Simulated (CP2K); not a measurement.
**PBE/DZVP-MOLOPT-SR-GTH (core potential) run of Si2H5Cl (SMILES [SiH3][SiH2]Cl)**

What is the energy change on altering one bond length of Si2H5Cl at PBE/DZVP-MOLOPT-SR-GTH (core potential)? 

The calculation is run with CP2K 2026.2.

1 further run of the same task is left out (set aside as unsound or not needed). Runs told in other sessions of the task aren't counted.

**1. The structure to begin with**

Si2H5Cl has 8 atoms, charge 0, and is taken as a singlet. SMILES: `[SiH3][SiH2]Cl`. The shape is that of a PBE0-D4/def2-TZVP optimisation.

Bond lengths: Si1–Si2 2.338 Å, Si2–Cl3 2.065 Å, Si1–H4 1.488 Å, Si1–H5 1.486 Å, Si1–H6 1.486 Å, Si2–H7 1.485 Å, Si2–H8 1.485 Å. Some angles: Si1–Si2–Cl3 108.7°, Si1–Si2–H7 111.9°, Si1–Si2–H8 111.8°, Cl3–Si2–H7 107.7°, Cl3–Si2–H8 107.7°, Si2–Si1–H4 109.6°, Si2–Si1–H5 109.6°, Si2–Si1–H6 109.6°, H7–Si2–H8 108.8°, H4–Si1–H5 109.3°.

**2. The energy at PBE/DZVP-MOLOPT-SR-GTH (core potential)**

File qs.inp:

```
&GLOBAL
 PROJECT qs
 RUN_TYPE ENERGY
 PRINT_LEVEL MEDIUM
&END
&FORCE_EVAL
 METHOD Quickstep
 &DFT
  BASIS_SET_FILE_NAME BASIS_MOLOPT
  POTENTIAL_FILE_NAME GTH_POTENTIALS
  &QS
   METHOD GPW
   EPS_DEFAULT 1.0E-10
  &END
  &MGRID
   CUTOFF 400
   REL_CUTOFF 50
   NGRIDS 4
  &END
  &POISSON
   PERIODIC NONE
   POISSON_SOLVER MULTIPOLE
  &END
  &SCF
   SCF_GUESS ATOMIC
   EPS_SCF 1.0E-06
   MAX_SCF 100
   ADDED_MOS 5
   &DIAGONALIZATION
    ALGORITHM STANDARD
   &END
   &MIXING
    METHOD PULAY_MIXING
    ALPHA 0.4
    NBUFFER 8
   &END
  &END
  ! exchange and correlation
  &XC
   &XC_FUNCTIONAL PBE
   &END
  &END
  ! extra output
  &PRINT
   &MOMENTS
    PERIODIC F
    REFERENCE COM
    MAX_MOMENT 1
   &END
   &MO ON
    ENERGIES T
    OCCUPATION_NUMBERS T
    NDIGITS 6
    &EACH
     QS_SCF 0
    &END
    ADD_LAST NUMERIC
   &END
   &HIRSHFELD OFF
   &END
  &END
 &END
 ! structure
 &SUBSYS
  ! box in angstrom
  &CELL
   ABC 11.5 10.8 10
   PERIODIC NONE
  &END
  &COORD
   UNIT bohr
   Si    -1.3350915     1.6663605    -0.7375601
   Si     1.0835690    -1.7740749     0.6158617
   Cl     4.5950580    -0.4779117     1.7158713
   H     -3.8796077     0.7749767    -1.5363473
   H     -0.0648176     2.9115010    -2.9101782
   H     -1.6147710     3.5067648     1.3645712
   H     -0.0789906    -3.0666476     2.8183375
   H      1.4686951    -3.6488722    -1.4360029
  &END
  &TOPOLOGY
   &CENTER_COORDINATES
   &END
  &END
  &KIND Si
   BASIS_SET DZVP-MOLOPT-SR-GTH-q4
   POTENTIAL GTH-PBE-q4
  &END
  &KIND Cl
   BASIS_SET DZVP-MOLOPT-SR-GTH-q7
   POTENTIAL GTH-PBE-q7
  &END
  &KIND H
   BASIS_SET DZVP-MOLOPT-SR-GTH-q1
   POTENTIAL GTH-PBE-q1
  &END
 &END
&END
```

Launch:

```bash
OMP_NUM_THREADS=1 cp2k.psmp qs.inp > qs.out
```

Log:

```text
CP2K| version string:                                       CP2K version 2026.2
[...]
 GLOBAL| Method name                                                        CP2K
[...]
 GLOBAL| Run type                                                         ENERGY
[...]
 DFT| Spin restricted Kohn-Sham (RKS) calculation                            RKS
 DFT| Multiplicity                                                             1
[...]
 DFT| Charge                                                                   0
[...]
 FUNCTIONAL| PBE:
 QS| Method:                                                                 GPW
[...]
 QS| Density cutoff [a.u.]:                                                200.0
[...]
 QS| Relative density cutoff [a.u.]:                                        25.0
[...]
                             - Atoms:                                          8
[...]
                             - Spherical basis functions:                     64
[...]
 Number of electrons:                                                         20
[...]
     1 NoMix/Diag. 0.40E+00    2.0     1.16511962       -25.0850037083 -2.51E+01
[...]
    14 Pulay/Diag. 0.40E+00    2.4     0.00000073       -25.7971241440  5.47E-06
  *** SCF run converged in    14 steps ***
[...]
  Overlap energy of the core charge distribution:               0.00000004524424
  Self energy of the core charge distribution:                -61.28212244799494
  Core Hamiltonian energy:                                     14.56978138563070
  Hartree energy:                                              27.96474230798298
  Exchange-correlation energy:                                 -7.04952543490746
  Total energy:                                               -25.79712414404448
[...]
                     Mulliken Population Analysis
 #  Atom  Element  Kind  Atomic population                           Net charge
       1     Si       1          4.170625                             -0.170625
       2     Si       1          3.991353                              0.008647
       3     Cl       2          7.147596                             -0.147596
       4     H        3          0.939438                              0.060562
       5     H        3          0.936916                              0.063084
       6     H        3          0.937197                              0.062803
       7     H        3          0.938486                              0.061514
       8     H        3          0.938389                              0.061611
 # Total charge                             20.000000                 -0.000000
[...]
  Dipole moment [Debye]
    X= -0.1245605E+01 Y= -0.1679200E+00 Z= -0.4352769E+00  Total=      1.3301111
 ENERGY| Total FORCE_EVAL ( QS ) energy [hartree]            -25.797124144044481
[...]
```

Wall time 36 s (1 thread of AMD EPYC 7B13 (Zen 3), shared host); peak memory 1.7 GiB.

**3. The distorted shape, same level**

File molecule.xyz:

```xyz
8

Si    -0.614201     0.984421    -0.565162
Si     0.665699    -0.836179     0.151038
Cl     2.523899    -0.150279     0.733138
H     -1.960701     0.512721    -0.987862
H      0.057999     1.643321    -1.714862
H     -0.762201     1.958321     0.547238
H     -0.041800    -1.622800     1.491400
H      0.869499    -1.828279    -0.934762
```

File molecule.inp:

```
&FORCE_EVAL
    METHOD QS
    &DFT
        BASIS_SET_FILE_NAME BASIS_MOLOPT
        POTENTIAL_FILE_NAME GTH_POTENTIALS
        CHARGE 0
        MULTIPLICITY 1
        &QS
            METHOD GPW
            EPS_DEFAULT 1.0E-10
        &END QS
        &MGRID
            CUTOFF 400
            REL_CUTOFF 50
            NGRIDS 4
        &END MGRID
        &POISSON
            PERIODIC NONE
            POISSON_SOLVER MULTIPOLE
        &END POISSON
        # self-consistent field
        &SCF
            SCF_GUESS ATOMIC
            EPS_SCF 1.0E-06
            MAX_SCF 100
            ADDED_MOS 5
            &DIAGONALIZATION
                ALGORITHM STANDARD
            &END DIAGONALIZATION
            &MIXING
                METHOD PULAY_MIXING
                ALPHA 0.2
                NBUFFER 4
            &END MIXING
        &END SCF
        &XC
            &XC_FUNCTIONAL PBE
            &END XC_FUNCTIONAL
        &END XC
        # extra output
        &PRINT
            &MOMENTS
                PERIODIC F
                REFERENCE COM
                MAX_MOMENT 1
            &END MOMENTS
            &MO ON
                ENERGIES T
                OCCUPATION_NUMBERS T
                NDIGITS 6
                &EACH
                    QS_SCF 0
                &END EACH
                ADD_LAST NUMERIC
            &END MO
            &HIRSHFELD OFF
            &END HIRSHFELD
        &END PRINT
    &END DFT
    # structure
    &SUBSYS
        # box in angstrom
        &CELL
            ABC [angstrom] 11.5 10.8 10.2
            PERIODIC NONE
        &END CELL
        &TOPOLOGY
            COORD_FILE_NAME molecule.xyz
            COORD_FILE_FORMAT XYZ
            &CENTER_COORDINATES
            &END CENTER_COORDINATES
        &END TOPOLOGY
        &KIND Si
            BASIS_SET DZVP-MOLOPT-SR-GTH-q4
            POTENTIAL GTH-PBE-q4
        &END KIND
        &KIND Cl
            BASIS_SET DZVP-MOLOPT-SR-GTH-q7
            POTENTIAL GTH-PBE-q7
        &END KIND
        &KIND H
            BASIS_SET DZVP-MOLOPT-SR-GTH-q1
            POTENTIAL GTH-PBE-q1
        &END KIND
    &END SUBSYS
&END FORCE_EVAL

&GLOBAL
    PROJECT_NAME molecule
    RUN_TYPE ENERGY
    PRINT_LEVEL MEDIUM
&END GLOBAL
```

Launch:

```bash
OMP_NUM_THREADS=1 cp2k.psmp -i molecule.inp > molecule.out 2>&1
```

Log, shortened:

```text
CP2K| version string:                                       CP2K version 2026.2
[...]
 GLOBAL| Method name                                                        CP2K
[...]
 GLOBAL| Run type                                                         ENERGY
[...]
 DFT| Spin restricted Kohn-Sham (RKS) calculation                            RKS
 DFT| Multiplicity                                                             1
[...]
 DFT| Charge                                                                   0
[...]
 FUNCTIONAL| PBE:
 QS| Method:                                                                 GPW
[...]
 QS| Density cutoff [a.u.]:                                                200.0
[...]
 QS| Relative density cutoff [a.u.]:                                        25.0
[...]
                             - Atoms:                                          8
[...]
                             - Spherical basis functions:                     64
[...]
 Number of electrons:                                                         20
[...]
     1 NoMix/Diag. 0.20E+00    2.2     1.16705035       -25.0634502599 -2.51E+01
[...]
    16 Pulay/Diag. 0.20E+00    2.3     0.00000066       -25.7845881114  1.76E-06
  *** SCF run converged in    16 steps ***
[...]
  Overlap energy of the core charge distribution:               0.00000003612564
  Self energy of the core charge distribution:                -61.28212244799494
  Core Hamiltonian energy:                                     14.47629211179311
  Hartree energy:                                              28.03225976923282
  Exchange-correlation energy:                                 -7.01101758057013
  Total energy:                                               -25.78458811141349
[...]
                     Mulliken Population Analysis
 #  Atom  Element  Kind  Atomic population                           Net charge
       1     Si       1          4.160084                             -0.160084
       2     Si       1          4.064805                             -0.064805
       3     Cl       2          7.142049                             -0.142049
       4     H        3          0.939149                              0.060851
[...]
  Dipole moment [Debye]
    X= -0.1209484E+01 Y= -0.7811881E-01 Z= -0.4975913E+00  Total=      1.3101719
 ENERGY| Total FORCE_EVAL ( QS ) energy [hartree]            -25.784588111413495
[...]
```

Run time: 42 s. Hardware: 1 thread of AMD EPYC 7B13 (Zen 3), shared host; peak memory 1.4 GiB.

**4. Summary of results**

At PBE/DZVP-MOLOPT-SR-GTH (core potential):

```
                                                          quantity         value
                                         first shape: total energy  -25.79712 Eh
                                        first shape: dipole moment        1.33 D
                                          first shape: HOMO energy      -6.93 eV
                                          first shape: LUMO energy      -1.30 eV
                                        first shape: HOMO–LUMO gap       5.63 eV
                                     distorted shape: total energy  -25.78459 Eh
                                    distorted shape: dipole moment        1.31 D
                                      distorted shape: HOMO energy      -6.91 eV
                                      distorted shape: LUMO energy      -1.30 eV
                                    distorted shape: HOMO–LUMO gap       5.61 eV
energy change with the Si2–H7 bond stretched from 1.485 to 1.708 Å      0.341 eV
```

What this shows: With the Si2–H7 bond stretched from 1.485 to 1.708 Å the energy rises by 0.34 eV (32.9 kJ/mol). The first shape isn't relaxed at this level, so the change isn't measured from a minimum.
